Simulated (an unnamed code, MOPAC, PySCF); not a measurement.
Noncovalent pair: HCl (SMILES Cl) (first 2 atoms) with HCl (SMILES Cl); geometry from B3LYP-D3(BJ)/def2-TZVP, rigid monomers moved along the line of their centres of mass till Cl1···H4 is 2.86 Å.
(charge 0, multiplicity 1):
```xyz
4

Cl    -0.1630     0.3794    -0.1016
H      0.9635    -0.2287    -0.1961
Cl     0.4289     0.1149     3.9692
H      0.0559     0.3002     2.7503
```

Interaction energies are E(AB) − E(A) − E(B) at the monomers' geometry in the complex; basis-set methods are counterpoise corrected.

The state that AM1, PM7 reach isn't checked; PM7 holds dispersion and hydrogen-bond terms.

Programs: unnamed code (Gaussian basis) for Hartree–Fock, density functionals and correlated methods; MOPAC for AM1, PM7 (differences of heats of formation); PySCF for the dispersion terms. Each number belongs to the level named beside it.

### Question
One of these levels gives -3.5 kJ/mol for the interaction energy. Name it.
A. B3LYP-D3(BJ)/def2-TZVPPD
B. AM1
C. PM7

### Answer
B, AM1. The others give -5.5 (PM7), -7.8 (B3LYP-D3(BJ)/def2-TZVPPD)

The unnamed code is a program for electronic structure.
